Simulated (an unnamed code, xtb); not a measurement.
**Relative energy of two isomers of C4H8S**

We compare I, `C1CCSC1`, a singlet, with II, `CC1(C)CS1`, a singlet. Both are isolated molecules in the gas phase, relaxed with PBE0-D3(BJ)/def2-SVP; the shapes shown needn't be the lowest conformers.

I (Å):

```xyz
13

C    -2.2492   -0.7003    0.6778
C    -0.8899   -0.1524    1.0932
C     0.1517   -1.0739    0.4720
C    -2.1817   -0.9190   -0.8281
S    -0.4915   -1.5331   -1.1814
H    -2.4307   -1.6627    1.1848
H    -3.0755   -0.0236    0.9480
H    -0.7753   -0.0978    2.1875
H    -0.7657    0.8690    0.6962
H     0.2880   -1.9859    1.0745
H     1.1325   -0.5904    0.3567
H    -2.3477    0.0219   -1.3761
H    -2.9158   -1.6561   -1.1839
```

II (Å):

```xyz
13

C    -1.1706   -1.7324    1.3579
C    -1.3499   -1.1639   -0.0289
C    -0.0708   -0.7756   -0.7301
C    -2.4668   -1.6819   -0.8546
S    -2.7536   -0.0031   -0.2362
H    -0.5617   -2.6517    1.3157
H    -0.6515   -1.0139    2.0100
H    -2.1401   -1.9712    1.8163
H     0.4839   -0.0275   -0.1440
H    -0.2766   -0.3489   -1.7214
H     0.5788   -1.6592   -0.8518
H    -3.1087   -2.4599   -0.4261
H    -2.3133   -1.7677   -1.9362
```

Task: Which of the two would you expect CCSD(T)/def2-SVP + ΔMP2/def2-TZVPP electronic energies to favour?

Result: Structure I; the calculation gives E(II) − E(I) = +10.1 kcal/mol.

Level by level:

```csv
level,geometry,E(II) − E(I) (kcal/mol),departure from the last row (kcal/mol),"job, with rough time for the two"
GFN2-xTB,GFN2-xTB,+10.8,+0.7,optimisation
HF/STO-3G,GFN2-xTB,+33.6,+23.5,"single point, 0.84 s"
r2SCAN-D4/def2-SVP,GFN2-xTB,+9.4,−0.7,"single point, 4.5 s"
PBE0-D3(BJ)/def2-SVP,PBE0-D3(BJ)/def2-SVP,+10.7,+0.6,"optimisation, 27 s"
HF/def2-SVP,PBE0-D3(BJ)/def2-SVP,+10.8,+0.7,part of the CCSD(T) run
MP2/def2-SVP,PBE0-D3(BJ)/def2-SVP,+7.8,−2.2,part of the CCSD(T) run
CCSD(T)/def2-SVP,PBE0-D3(BJ)/def2-SVP,+9.0,−1.1,single point
CCSD(T)/def2-SVP + ΔMP2/def2-TZVPP,PBE0-D3(BJ)/def2-SVP,+10.1,,"single point, 44 s"
```

As drawn, both hold the same kinds of bond in the same numbers. Structure I has 0 methyl groups, II 2. Structure I has a 5-membered ring, II a 3-membered ring.

The levels shown agree on the order. The largest departure from CCSD(T)/def2-SVP + ΔMP2/def2-TZVPP is that of HF/STO-3G, 23.5 kcal/mol. The last row adds to CCSD(T) the change of the MP2 difference between the two basis sets, here +1.1 kcal/mol.

With thermal terms from frequencies at re-optimised GFN2-xTB minima (ideal gas, soft modes damped towards free rotors, one conformer each, 298.15 K, 1 atm): the zero-point term adds −1.6 kcal/mol; ΔH is +9.1 and ΔG +7.6 kcal/mol.

The correlated steps freeze 9 core orbitals. Programs: unnamed code, xtb 6.7.1; the last row on 2 threads of Intel(R) Xeon(R) Processor @ 2.70GHz on a shared host.

Wall time of the runs with 13 atoms in the input: unnamed code (10 runs), 0.37 to 14 s each. They ran on 2 threads of Intel Xeon at 2.7 GHz. Each time covers all that its run computed. The machines were shared, so the times are rough. The unnamed code was a development build.
